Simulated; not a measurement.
A run for the program: R-wB97M-V/def2-TZVPPD on hydrogen isocyanide (SMILES [C-]#[NH+]). Files ending in .json are basis or fitting sets from the Basis Set Exchange.

Input:
```yaml
crystal:
  periodic: [false, false, false]
  atoms:
    - {symbol: C, position_ang: [0.14902846, 0.16358149, 3.07874183]}
    - {symbol: N, position_ang: [0.24920382, 0.10131520, 4.23130921]}
    - {symbol: H, position_ang: [0.33563139, 0.04763784, 5.22473175]}
basis:
  gaussian:
    orbitals: def2-TZVPPD.json
hamiltonian:
  xc: {name: wB97M-V}
scf: {lower_state_search: off}
```

The head of its log:

```
Functional definition: wB97M-V
[...]
these checks for a lower state are left out or cut short: stability, starts, cluster_reference, orbital_swaps, neighbouring_geometries, increment
integrals: 0.02 GiB planned
412 factors; their error is unknown
integrals: 0.05 GiB planned
112 factors; integrals over basis functions are off by at most 7.6e-5 eV
mean field: 0.23 GiB planned
mean field evaluation 1: about -2539.9409 eV, gradient 3.4e1 eV
mean field evaluation 2: about -2540.4067 eV, gradient 2.9e1 eV
```

What total energy does the run end on?

-93.4136 hartree.
